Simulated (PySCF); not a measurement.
**`C[S@@+]1CC[C@@H]1F`, [C₄H₈FS]+, charge +1**

Cartesian coordinates in Å; atom numbers follow the order of the lines, from 1:
```xyz
14

C     1.922   -0.230    0.399
S     0.714   -0.283   -0.941
C    -0.730   -1.103   -0.144
C    -1.501    0.207    0.051
C    -0.418    1.152   -0.473
F    -0.760    1.857   -1.554
H     2.418   -1.198    0.441
H     1.450   -0.007    1.351
H     2.663    0.528    0.155
H    -0.444   -1.618    0.768
H    -1.196   -1.808   -0.829
H    -2.396    0.270   -0.568
H    -1.789    0.408    1.082
H     0.065    1.826    0.240
```

Total charge +1.

Level of theory: PySCF 2.14.0, TDDFT CAM-B3LYP/aug-cc-pVDZ circular dichroism and optical rotation, one conformer, gas phase. Geometry: GFN2-xTB.

(1) Draw the ECD and absorption spectra from the lowest 16 states, each a Gaussian of half-width 0.35 eV at 1/e height.

## Answers

(1) 
```tsv
E (eV)	λ (nm)	Δε (L mol⁻¹ cm⁻¹)	ε (L mol⁻¹ cm⁻¹)
6.17	201	-2.83	271
6.27	198	-5.90	565
6.37	195	-10.45	1000
6.47	192	-15.72	1510
6.57	189	-20.08	1920
6.67	186	-21.80	2090
6.77	183	-20.13	1930
6.87	181	-15.84	1520
6.97	178	-10.71	1030
7.07	175	-6.39	624
7.17	173	-3.64	386
7.27	171	-2.34	311
7.37	168	-1.89	356
7.47	166	-1.59	471
7.57	164	-0.81	629
7.67	162	+0.90	831
7.77	160	+3.75	1100
7.87	158	+7.55	1460
7.97	156	+11.91	1860
8.07	154	+16.39	2240
8.17	152	+20.69	2490
8.27	150	+24.43	2600
8.37	148	+26.85	2600
8.47	146	+26.73	2600
8.57	145	+22.99	2700
8.67	143	+15.50	2930
8.77	141	+5.70	3330
8.87	140	-3.53	3940
8.97	138	-8.72	4800
9.07	137	-7.44	5910
9.17	135	-0.14	7070
9.27	134	+9.27	7910
9.37	132	+15.28	8120
9.47	131	+14.06	7660
9.57	130	+5.82	6790
9.67	128	-5.63	5850
9.77	127	-15.49	5050
9.87	126	-20.50	4370
9.97	124	-20.08	3720
```
Δε uses R in velocity form, ε uses f in length form. Only the states computed contribute, so the short-wavelength end is incomplete.

The PySCF run behind this (14 atoms in its input) took 65 s of wall time on one thread of Intel Xeon Platinum 8488C, with a peak memory of 0.92 GiB. The host was shared with other jobs, which can slow a run.
